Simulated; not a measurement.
ClFH$_{2}$Si (`F[SiH2]Cl`). Charge 0, multiplicity 1.

Problem. List the harmonic frequencies (cm⁻¹, unscaled) at PBE0-D4/def2-TZVP. (Best estimate.)

Solution. Computed: 248, 566, 640, 728, 884, 924, 966, 2273, 2286.

Problem. Is this a minimum?

Solution. Yes, all 9 modes are real.

Problem. Give the ideal-gas thermochemistry at 298.15 K and 1 bar (rigid rotor, harmonic oscillator; point group Cs, symmetry number 1).

Solution. Zero-point energy 56.9 kJ/mol; H(298) − E = 69.6 kJ/mol; entropy 280.6 J/(mol·K), of which translation 164.2, rotation 102.5, vibration 13.8; G(298) − E = -14.0 kJ/mol.

Wall times of runs on this molecule (5 atoms): PBE0-D4/def2-TZVP relaxation, 12 s; PBE0-D4/def2-TZVP vibrational analysis, 21 s. They ran on 2 threads of AMD EPYC 7R13. The hosts were shared, and the program was a development build.
